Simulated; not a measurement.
Zinc-blende HgTe, treated with LC-ωPBE (plane waves, PAW).

Settings: plane-wave cutoff 460 eV, 8×8×8 k mesh, Fermi–Dirac smearing 0.01 eV, scalar-relativistic PAW data made under PBE.

Properties against volume:

```
V (Å³/atom)  P (GPa)  direct gap at Γ (eV)
-----------  -------  --------------------
31.494          3.17                 4.310
32.665          0.83                 4.166
33.152         -0.01                 4.107
33.981         -1.28                 4.007
34.661         -2.20                 3.926
```

A straight line through the gaps at Γ against ln V gives a volume deformation potential dE_g(Γ)/d ln V of -4.0 eV: the gap at Γ widens under compression.

Real HgTe is a semimetal with inverted bands. LC-ωPBE, whose long-range exact exchange is unscreened, opens a gap of about 4 eV that the material does not have.

Spin–orbit coupling is not included; with these elements it can move the gap by several tenths of an eV or more.

The program is a code for electronic structure.
